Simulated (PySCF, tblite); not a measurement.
# C4H7ClO: Lewis adducts, part 3 of 4

tblite 0.8.0 and PySCF 2.14.0. Atoms count from 0. The steps go on from the part before.

## 18. Harmonic vibrations (C₄H₇ClFO−): PBE0-D3(BJ)/ma-def2-SVP

What the job is given:

```
{"job": {"xc": "PBE0", "basis": "ma-def2-SVP", "d3": "d3bj", "grid": 2, "kind": "hessian"}, "charge": -1, "multiplicity": 1}
C     -1.998139    -0.015904    -0.104141
C     -0.653788    -0.326662    -0.773777
O     -0.486618    -1.491760    -1.216614
C      0.538988     0.283466     0.018806
C      1.793676     0.111198    -0.786420
Cl     3.300198     0.557769     0.148052
H     -2.797122    -0.328146    -0.792064
H     -2.083989    -0.608717     0.822573
H     -2.121359     1.052274     0.134605
H      0.363318     1.344935     0.252097
H      0.622727    -0.273619     0.968050
H      1.912429    -0.936967    -1.086165
H      1.788815     0.751538    -1.675428
F     -0.712375     0.764663    -1.976738
```

Log:

```text
coarse grid: 12480 points
cycle   1  E = -790.7887520835  dE =  4.926e-01  |g| = 9.748e-01  |ddm| = 4.290e+00
cycle   2  E = -789.5116020389  dE =  1.277e+00  |g| = 2.401e+00  |ddm| = 5.517e+02
cycle   3  E = -790.9376133221  dE = -1.426e+00  |g| = 4.904e-01  |ddm| = 5.511e+02
cycle   4  E = -790.9850816653  dE = -4.747e-02  |g| = 1.652e-01  |ddm| = 8.958e-01
cycle   5  E = -790.9888629528  dE = -3.781e-03  |g| = 7.122e-02  |ddm| = 5.251e-01
cycle   6  E = -790.9898706392  dE = -1.008e-03  |g| = 1.247e-02  |ddm| = 1.958e-01
cycle   7  E = -790.9899021441  dE = -3.150e-05  |g| = 3.620e-03  |ddm| = 5.971e-02
cycle   8  E = -790.9899055104  dE = -3.366e-06  |g| = 1.072e-03  |ddm| = 2.010e-02
final grid: 117000 points
cycle   9  E = -791.0857828787  dE = -2.229e-05  |g| = 1.092e-02  |ddm| = 6.763e-02
cycle  10  E = -791.0857353605  dE =  4.752e-05  |g| = 1.887e-02  |ddm| = 3.583e-02
cycle  11  E = -791.0858074910  dE = -7.213e-05  |g| = 2.105e-03  |ddm| = 2.585e-02
cycle  12  E = -791.0858084242  dE = -9.332e-07  |g| = 3.701e-04  |ddm| = 4.004e-03
cycle  13  E = -791.0858084489  dE = -2.465e-08  |g| = 1.397e-04  |ddm| = 6.911e-04
cycle  14  E = -791.0858084522  dE = -3.332e-09  |g| = 4.010e-05  |ddm| = 3.127e-04
cycle  15  E = -791.0858084526  dE = -3.531e-10  |g| = 9.938e-06  |ddm| = 9.807e-05
cycle  16  E = -791.0858084526  dE = -2.274e-11  |g| = 2.949e-06  |ddm| = 2.603e-05
converged SCF energy = -791.0858084526

mode    cm-1
  1      75.1
  2      98.5
  3     150.7
  4     219.5
  5     247.6
  6     294.6
  7     334.5
  8     361.3
  9     423.4
 10     554.6
 11     570.5
 12     701.4
 13     782.5
 14     829.9
 15     950.3
 16     963.5
 17    1040.7
 18    1111.5
 19    1116.4
 20    1148.1
 21    1226.5
 22    1275.1
 23    1309.7
 24    1336.7
 25    1438.1
 26    1444.8
 27    1453.3
 28    1461.2
 29    1558.5
 30    3035.9
 31    3056.1
 32    3121.7
 33    3130.6
 34    3136.5
 35    3161.5
 36    3220.7
ZPE 277.183  H(298)-E 301.586  G(298)-E 190.391 kJ/mol  S 372.95 J/(mol K)
```

It took 6.4 min on 1 thread of Intel Xeon 6975P-C, shared host; peak memory 2.4 GiB.

Zero-point energy 277.18 kJ/mol (xTB gave 270.44).

## 19. Single point (C4H7ClFO−): wB97X-D3(BJ)/ma-def2-TZVP

Geometry: PBE0-D3(BJ)/ma-def2-SVP.

The job, as its differences from that of step 18:

```diff
@@ -1,2 +1,2 @@
-{"job": {"xc": "PBE0", "basis": "ma-def2-SVP", "d3": "d3bj", "grid": 2, "kind": "hessian"}, "charge": -1, "multiplicity": 1}
+{"job": {"kind": "sp", "xc": "wB97X", "basis": "ma-def2-TZVP", "d3": "d3bj", "grid": 2}, "charge": -1, "multiplicity": 1}
 C     -1.998139    -0.015904    -0.104141
```

Log:

```text
coarse grid: 12480 points
cycle   1  E = -791.9932126638  dE =  7.231e-01  |g| = 1.107e+00  |ddm| = 2.658e+00
cycle   2  E = -791.8901730986  dE =  1.030e-01  |g| = 1.453e+00  |ddm| = 8.754e+00
cycle   3  E = -792.2310401066  dE = -3.409e-01  |g| = 8.398e-02  |ddm| = 7.702e+00
cycle   4  E = -792.2321136079  dE = -1.074e-03  |g| = 5.765e-02  |ddm| = 3.235e-01
cycle   5  E = -792.2327058557  dE = -5.922e-04  |g| = 1.637e-02  |ddm| = 1.441e-01
cycle   6  E = -792.2327535388  dE = -4.768e-05  |g| = 5.560e-03  |ddm| = 4.843e-02
cycle   7  E = -792.2327609448  dE = -7.406e-06  |g| = 1.007e-03  |ddm| = 2.962e-02
final grid: 117000 points
cycle   8  E = -792.2218498949  dE = -6.559e-05  |g| = 9.446e-03  |ddm| = 7.094e-02
cycle   9  E = -792.2218444966  dE =  5.398e-06  |g| = 1.086e-02  |ddm| = 1.449e-02
cycle  10  E = -792.2218609973  dE = -1.650e-05  |g| = 1.274e-03  |ddm| = 7.667e-03
cycle  11  E = -792.2218612357  dE = -2.384e-07  |g| = 2.294e-04  |ddm| = 1.360e-03
cycle  12  E = -792.2218612512  dE = -1.555e-08  |g| = 1.298e-04  |ddm| = 9.353e-04
cycle  13  E = -792.2218612549  dE = -3.659e-09  |g| = 3.280e-05  |ddm| = 2.342e-04
converged SCF energy = -792.2218612549
```

Run time: 16 s. Hardware: 1 thread of Intel Xeon 6975P-C, shared host; peak memory 1.2 GiB.

## 20. Single point (C₄H₇ClFO−): wB97X-D3(BJ)/ma-def2-TZVP in dichloromethane

Geometry: PBE0-D3(BJ)/ma-def2-SVP.

The job, as its differences from that of step 19:

```diff
@@ -1,2 +1,2 @@
-{"job": {"kind": "sp", "xc": "wB97X", "basis": "ma-def2-TZVP", "d3": "d3bj", "grid": 2}, "charge": -1, "multiplicity": 1}
+{"job": {"kind": "sp", "xc": "wB97X", "basis": "ma-def2-TZVP", "d3": "d3bj", "grid": 2, "solvent": "dichloromethane"}, "charge": -1, "multiplicity": 1}
 C     -1.998139    -0.015904    -0.104141
```

Log:

```text
final grid: 117000 points
cycle   1  E = -792.3045570846  dE = -2.556e-03  |g| = 3.465e-02  |ddm| = 5.598e-01
cycle   2  E = -792.3047636106  dE = -2.065e-04  |g| = 3.253e-02  |ddm| = 1.515e-01
cycle   3  E = -792.3049410606  dE = -1.775e-04  |g| = 5.743e-03  |ddm| = 3.279e-02
cycle   4  E = -792.3049555032  dE = -1.444e-05  |g| = 3.283e-03  |ddm| = 2.972e-02
cycle   5  E = -792.3049588380  dE = -3.335e-06  |g| = 8.096e-04  |ddm| = 1.173e-02
cycle   6  E = -792.3049590191  dE = -1.810e-07  |g| = 3.627e-04  |ddm| = 2.833e-03
cycle   7  E = -792.3049590498  dE = -3.072e-08  |g| = 8.872e-05  |ddm| = 1.060e-03
cycle   8  E = -792.3049590538  dE = -4.010e-09  |g| = 2.256e-05  |ddm| = 9.280e-04
converged SCF energy = -792.3049590538
```

Wall time 15 s (1 thread of Intel Xeon 6975P-C, shared host); peak memory 1.6 GiB.

## 21. Single point (F−): wB97X-D3(BJ)/ma-def2-TZVP in dichloromethane

Geometry: atom.

What the job is given:

```
{"job": {"kind": "sp", "xc": "wB97X", "basis": "ma-def2-TZVP", "d3": "d3bj", "grid": 2, "solvent": "dichloromethane"}, "charge": -1, "multiplicity": 1}
F      0.000000     0.000000     0.000000
```

Log:

```text
final grid: 11608 points
cycle   1  E = -100.0262049707  dE = -9.453e-04  |g| = 3.446e-02  |ddm| = 9.168e-02
cycle   2  E = -100.0261798793  dE =  2.509e-05  |g| = 4.019e-02  |ddm| = 3.205e-02
cycle   3  E = -100.0264020360  dE = -2.222e-04  |g| = 3.311e-03  |ddm| = 1.473e-02
cycle   4  E = -100.0264050434  dE = -3.007e-06  |g| = 8.460e-05  |ddm| = 5.725e-03
cycle   5  E = -100.0264050445  dE = -1.106e-09  |g| = 5.299e-06  |ddm| = 6.363e-05
converged SCF energy = -100.0264050445
```


## 22. Lewis adducts: wB97X-D3(BJ)/ma-def2-TZVP

This step combines the energies above: geometries from PBE0-D3(BJ)/ma-def2-SVP, zero-point and thermal terms from PBE0-D3(BJ)/ma-def2-SVP.

What the job is given:

```
{"job": {"kind": "la", "atoms": [1], "partners": ["H-", "F-"], "geom": {"xc": "PBE0", "basis": "ma-def2-SVP", "d3": "d3bj", "grid": 1}, "hess": 1, "level": {"xc": "wB97X", "basis": "ma-def2-TZVP", "d3": "d3bj", "solvents": ["dichloromethane"]}}, "charge": 0, "multiplicity": 1}
C     -2.022757    -0.084358    -0.139675
C     -0.663796    -0.341358    -0.735561
O     -0.518050    -0.953807    -1.768318
C      0.522152     0.220935     0.021655
C      1.820809     0.042381    -0.729775
Cl     3.196513     0.713879     0.202014
H     -2.780709    -0.684698    -0.657881
H     -2.034624    -0.303598     0.938639
H     -2.271406     0.983474    -0.253503
H      0.336509     1.285208     0.244577
H      0.569655    -0.279078     1.004745
H      2.037045    -1.016596    -0.914566
H      1.801534     0.559804    -1.696959
```

Output (the driver's rows laid out field by field):

```text
Lewis adducts, wB97X-D3(BJ)/ma-def2-TZVP // PBE0-D3(BJ)/ma-def2-SVP

row 1
  formula                 C4H8ClO
  charge                  -1
  multiplicity            1
  smiles                  C[C@@H]([O-])CCCl
  kept                    yes
  pieces                  1
  point_group             C1
  partner                 H-
  start_atom              1
  bound_to                1 C 1.149
  nearest                 1 C 1.149
  parent_bonds_kept       yes
  electronic              192.06
  enthalpy                175.58
  free_energy             141.13
  solution                dichloromethane 82.08
  partner_charge          -0.01

row 2
  formula                 C4H7ClFO
  charge                  -1
  multiplicity            1
  smiles                  CC(=O)CCCl.[F-]
  kept                    no
  pieces                  2
  point_group             C1
  partner                 F-
  start_atom              1
  nearest                 1 C 1.625
  parent_bonds_kept       yes
  electronic              113.2
  enthalpy                113.38
  free_energy             74.56
  solution                dichloromethane -20.24
  partner_charge          -0.579
```

Run time: 18 min. Hardware: 1 thread of Intel Xeon 6975P-C, shared host.

Some single points behind these values are not shown above.

Energy given off on binding (kJ/mol, gas phase, 298 K for the thermal columns):

| partner | nearest atom | electronic | enthalpy | free energy |
| --- | --- | --- | --- | --- |
| H- | C1, 1.15 Å | 192.1 | 175.6 | 141.1 |
| F- | C1, 1.62 Å | 113.2 | 113.4 | 74.6 |

Enthalpies in a continuum (kJ/mol, same sign): dichloromethane: H- 82.1, F- -20.2.

## 23. Single point (C₄H₇ClO): BP86-D3(BJ)/ma-def2-TZVP

Geometry: PBE0-D3(BJ)/ma-def2-SVP.

The job, as its differences from that of step 22:

```diff
@@ -1,2 +1,2 @@
-{"job": {"kind": "la", "atoms": [1], "partners": ["H-", "F-"], "geom": {"xc": "PBE0", "basis": "ma-def2-SVP", "d3": "d3bj", "grid": 1}, "hess": 1, "level": {"xc": "wB97X", "basis": "ma-def2-TZVP", "d3": "d3bj", "solvents": ["dichloromethane"]}}, "charge": 0, "multiplicity": 1}
+{"job": {"kind": "sp", "xc": "BP86", "basis": "ma-def2-TZVP", "d3": "d3bj", "grid": 2}, "charge": 0, "multiplicity": 1}
 C     -2.022757    -0.084358    -0.139675
```

Log:

```text
coarse grid: 11400 points
cycle   1  E = -692.0753624379  dE =  5.289e-01  |g| = 9.094e-01  |ddm| = 2.745e+00
cycle   2  E = -690.9553395438  dE =  1.120e+00  |g| = 2.394e+00  |ddm| = 1.333e+02
cycle   3  E = -692.2074947547  dE = -1.252e+00  |g| = 3.775e-01  |ddm| = 1.330e+02
cycle   4  E = -692.2375205179  dE = -3.003e-02  |g| = 1.372e-01  |ddm| = 4.649e-01
cycle   5  E = -692.2414953446  dE = -3.975e-03  |g| = 2.986e-02  |ddm| = 1.645e-01
cycle   6  E = -692.2416974910  dE = -2.021e-04  |g| = 1.305e-02  |ddm| = 5.447e-02
cycle   7  E = -692.2417323457  dE = -3.485e-05  |g| = 4.217e-03  |ddm| = 1.609e-02
cycle   8  E = -692.2417364988  dE = -4.153e-06  |g| = 9.452e-04  |ddm| = 4.483e-03
final grid: 105392 points
cycle   9  E = -692.2297335796  dE = -7.497e-05  |g| = 9.052e-03  |ddm| = 1.426e-01
cycle  10  E = -692.2296560131  dE =  7.757e-05  |g| = 2.169e-02  |ddm| = 2.683e-02
cycle  11  E = -692.2297453923  dE = -8.938e-05  |g| = 4.104e-03  |ddm| = 2.301e-02
cycle  12  E = -692.2297486258  dE = -3.234e-06  |g| = 6.939e-04  |ddm| = 4.050e-03
cycle  13  E = -692.2297486746  dE = -4.881e-08  |g| = 2.650e-04  |ddm| = 8.738e-04
cycle  14  E = -692.2297486907  dE = -1.609e-08  |g| = 6.144e-05  |ddm| = 3.426e-04
cycle  15  E = -692.2297486916  dE = -9.011e-10  |g| = 1.596e-05  |ddm| = 8.545e-05
converged SCF energy = -692.2297486916
```

Wall time 20 s (1 thread of Intel Xeon 6975P-C, shared host); peak memory 0.78 GiB.

## 24. Single point (C4H8ClO−): BP86-D3(BJ)/ma-def2-TZVP

Geometry: PBE0-D3(BJ)/ma-def2-SVP.

What the job is given:

```
{"job": {"kind": "sp", "xc": "BP86", "basis": "ma-def2-TZVP", "d3": "d3bj", "grid": 2}, "charge": -1, "multiplicity": 1}
C     -1.986618    -0.150756    -0.086555
C     -0.624831    -0.506664    -0.732191
O     -0.575652    -0.298147    -2.039469
C      0.490596     0.270485     0.049161
C      1.801898    -0.031186    -0.612384
Cl     3.215550     0.889415     0.102192
H     -2.778394    -0.735238    -0.582599
H     -2.020844    -0.356496     1.001686
H     -2.204761     0.918625    -0.257867
H      0.279326     1.352046    -0.028216
H      0.514986    -0.008510     1.119122
H      2.078046    -1.090562    -0.515332
H      1.744609     0.234859    -1.675163
H     -0.448446    -1.599790    -0.425049
```

Log:

```text
coarse grid: 12016 points
cycle   1  E = -692.5510855077  dE =  4.393e-01  |g| = 1.145e+00  |ddm| = 2.750e+00
cycle   2  E = -682.4339198095  dE =  1.012e+01  |g| = 3.615e+00  |ddm| = 8.939e+03
cycle   3  E = -692.6426965330  dE = -1.021e+01  |g| = 8.754e-01  |ddm| = 8.938e+03
cycle   4  E = -692.7973278263  dE = -1.546e-01  |g| = 4.812e-01  |ddm| = 1.607e+00
cycle   5  E = -692.8542070486  dE = -5.688e-02  |g| = 1.404e-01  |ddm| = 8.896e+00
cycle   6  E = -692.8576465723  dE = -3.440e-03  |g| = 7.299e-02  |ddm| = 2.019e+00
cycle   7  E = -692.8587608105  dE = -1.114e-03  |g| = 2.743e-02  |ddm| = 1.070e+00
cycle   8  E = -692.8589050494  dE = -1.442e-04  |g| = 1.097e-02  |ddm| = 9.605e-01
cycle   9  E = -692.8589298823  dE = -2.483e-05  |g| = 2.087e-03  |ddm| = 1.028e-01
cycle  10  E = -692.8589307390  dE = -8.567e-07  |g| = 9.459e-04  |ddm| = 5.140e-02
final grid: 110768 points
cycle  11  E = -692.8480229494  dE = -1.065e-04  |g| = 6.619e-03  |ddm| = 7.126e-01
cycle  12  E = -692.8479958390  dE =  2.711e-05  |g| = 1.295e-02  |ddm| = 1.809e-01
cycle  13  E = -692.8480267503  dE = -3.091e-05  |g| = 4.477e-03  |ddm| = 3.502e-01
cycle  14  E = -692.8480309136  dE = -4.163e-06  |g| = 7.328e-04  |ddm| = 1.743e-01
cycle  15  E = -692.8480308849  dE =  2.869e-08  |g| = 3.112e-04  |ddm| = 2.580e-02
cycle  16  E = -692.8480309089  dE = -2.399e-08  |g| = 6.832e-05  |ddm| = 8.560e-03
cycle  17  E = -692.8480309100  dE = -1.123e-09  |g| = 1.945e-05  |ddm| = 7.012e-04
converged SCF energy = -692.8480309100
```

Run time: 24 s. Hardware: 1 thread of Intel Xeon 6975P-C, shared host; peak memory 0.78 GiB.

## 25. Single point (H−): BP86-D3(BJ)/aug-cc-pVQZ

Geometry: atom.

What the job is given:

```
{"job": {"kind": "sp", "xc": "BP86", "basis": "aug-cc-pVQZ", "d3": "d3bj", "grid": 2}, "charge": -1, "multiplicity": 1}
H      0.000000     0.000000     0.000000
```

Log:

```text
coarse grid: 624 points
cycle   1  E = -0.4725572676  dE = -2.025e-02  |g| = 2.585e-01  |ddm| = 6.325e-01
cycle   2  E = -0.3920860091  dE =  8.047e-02  |g| = 2.241e-01  |ddm| = 3.670e+00
cycle   3  E = -0.5289244834  dE = -1.368e-01  |g| = 1.298e-01  |ddm| = 3.310e+00
cycle   4  E = -0.5394305594  dE = -1.051e-02  |g| = 7.965e-02  |ddm| = 2.623e-01
cycle   5  E = -0.5405052146  dE = -1.075e-03  |g| = 7.085e-02  |ddm| = 3.927e-02
cycle   6  E = -0.5446407173  dE = -4.136e-03  |g| = 3.404e-03  |ddm| = 3.084e-01
cycle   7  E = -0.5446490885  dE = -8.371e-06  |g| = 1.296e-03  |ddm| = 1.964e-02
final grid: 5376 points
cycle   8  E = -0.5449447127  dE =  3.000e-06  |g| = 2.131e-03  |ddm| = 1.437e-02
cycle   9  E = -0.5449320784  dE =  1.263e-05  |g| = 4.287e-03  |ddm| = 3.085e-02
cycle  10  E = -0.5449489000  dE = -1.682e-05  |g| = 1.146e-05  |ddm| = 2.038e-02
cycle  11  E = -0.5449489001  dE = -9.855e-11  |g| = 1.759e-06  |ddm| = 4.701e-05
converged SCF energy = -0.5449489001
```


## 26. Single point (C₄H₈ClO−): BP86-D3(BJ)/ma-def2-TZVP in acetonitrile

Geometry: PBE0-D3(BJ)/ma-def2-SVP.

What the job is given:

```
{"job": {"kind": "sp", "xc": "BP86", "basis": "ma-def2-TZVP", "d3": "d3bj", "grid": 2, "solvent": "acetonitrile"}, "charge": -1, "multiplicity": 1}
C     -1.986618    -0.150756    -0.086555
C     -0.624831    -0.506664    -0.732191
O     -0.575652    -0.298147    -2.039469
C      0.490596     0.270485     0.049161
C      1.801898    -0.031186    -0.612384
Cl     3.215550     0.889415     0.102192
H     -2.778394    -0.735238    -0.582599
H     -2.020844    -0.356496     1.001686
H     -2.204761     0.918625    -0.257867
H      0.279326     1.352046    -0.028216
H      0.514986    -0.008510     1.119122
H      2.078046    -1.090562    -0.515332
H      1.744609     0.234859    -1.675163
H     -0.448446    -1.599790    -0.425049
```

Log:

```text
final grid: 110768 points
cycle   1  E = -692.9345006346  dE = -2.023e-03  |g| = 1.291e-01  |ddm| = 8.501e+00
cycle   2  E = -692.9090284795  dE =  2.547e-02  |g| = 3.824e-01  |ddm| = 3.216e+00
cycle   3  E = -692.9383418974  dE = -2.931e-02  |g| = 2.293e-02  |ddm| = 2.500e+00
cycle   4  E = -692.9384631050  dE = -1.212e-04  |g| = 1.034e-02  |ddm| = 7.349e-02
cycle   5  E = -692.9384855255  dE = -2.242e-05  |g| = 1.932e-03  |ddm| = 1.811e-02
cycle   6  E = -692.9384860300  dE = -5.045e-07  |g| = 8.148e-04  |ddm| = 6.326e-03
cycle   7  E = -692.9384862210  dE = -1.911e-07  |g| = 1.823e-04  |ddm| = 1.948e-03
cycle   8  E = -692.9384861932  dE =  2.783e-08  |g| = 6.865e-05  |ddm| = 8.300e-04
cycle   9  E = -692.9384862296  dE = -3.640e-08  |g| = 2.384e-05  |ddm| = 2.152e-04
cycle  10  E = -692.9384862297  dE = -1.135e-10  |g| = 6.438e-06  |ddm| = 4.699e-05
converged SCF energy = -692.9384862297
```

Wall time 10 s (1 thread of Intel Xeon 6975P-C, shared host); peak memory 1.3 GiB.

## 27. Single point (C₄H₇ClO): BP86-D3(BJ)/ma-def2-TZVP in acetonitrile

Geometry: PBE0-D3(BJ)/ma-def2-SVP.

What the job is given:

```
{"job": {"kind": "sp", "xc": "BP86", "basis": "ma-def2-TZVP", "d3": "d3bj", "grid": 2, "solvent": "acetonitrile"}, "charge": 0, "multiplicity": 1}
C     -2.022757    -0.084358    -0.139675
C     -0.663796    -0.341358    -0.735561
O     -0.518050    -0.953807    -1.768318
C      0.522152     0.220935     0.021655
C      1.820809     0.042381    -0.729775
Cl     3.196513     0.713879     0.202014
H     -2.780709    -0.684698    -0.657881
H     -2.034624    -0.303598     0.938639
H     -2.271406     0.983474    -0.253503
H      0.336509     1.285208     0.244577
H      0.569655    -0.279078     1.004745
H      2.037045    -1.016596    -0.914566
H      1.801534     0.559804    -1.696959
```

Log:

```text
final grid: 105392 points
cycle   1  E = -692.2383921016  dE = -2.968e-05  |g| = 8.637e-02  |ddm| = 5.288e-01
cycle   2  E = -692.2279390628  dE =  1.045e-02  |g| = 2.528e-01  |ddm| = 2.723e-01
cycle   3  E = -692.2399502551  dE = -1.201e-02  |g| = 1.115e-02  |ddm| = 1.979e-01
cycle   4  E = -692.2399787403  dE = -2.849e-05  |g| = 4.867e-03  |ddm| = 1.469e-02
cycle   5  E = -692.2399835386  dE = -4.798e-06  |g| = 1.294e-03  |ddm| = 4.699e-03
cycle   6  E = -692.2399839371  dE = -3.985e-07  |g| = 1.999e-04  |ddm| = 1.691e-03
cycle   7  E = -692.2399839445  dE = -7.404e-09  |g| = 6.608e-05  |ddm| = 4.339e-04
converged SCF energy = -692.2399839445
```

Wall time 7.2 s (1 thread of Intel Xeon 6975P-C, shared host); peak memory 1.2 GiB.

(Part 3 of 4 ends here.)
